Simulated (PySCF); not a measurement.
Lewis adducts of In(F)3. Isolated molecules, 0 K electronic values unless said otherwise. One relaxed conformer stands for each flexible species; it need not be the lowest. Strings in code marks are SMILES.

The HOMO–LUMO gap from two functionals at the same geometries (PBE0-D4/def2-SVP), both in PySCF: PBE-D3(BJ)/def2-TZVP and B3LYP-D3(BJ)/def2-TZVP. B3LYP has the VWN-RPA correlation part, as in Gaussian. 

| species | PBE-D3(BJ)/def2-TZVP (eV) |
|---|---|
| adduct with NH3 ([In(F)3(NH3)]) | 5.28 |
| free base H2O (`O`) | 6.93 |
| adduct with N(CH3)3 ([In(F)3(N(CH3)3)]) | 4.76 |
| free base CH3CN (`CC#N`) | 7.80 |

What does B3LYP-D3(BJ)/def2-TZVP give for each?


- adduct with NH3 ([In(F)3(NH3)]): 7.52
- free base H2O (`O`): 8.99
- adduct with N(CH3)3 ([In(F)3(N(CH3)3)]): 6.58
- free base CH3CN (`CC#N`): 9.63
Over these rows, drawn at random from the members with no instability flagged (it was tested for open shells, ions and some series alone), PBE minus B3LYP-D3(BJ): mean -1.99 eV, from -2.24 eV to -1.82 eV.
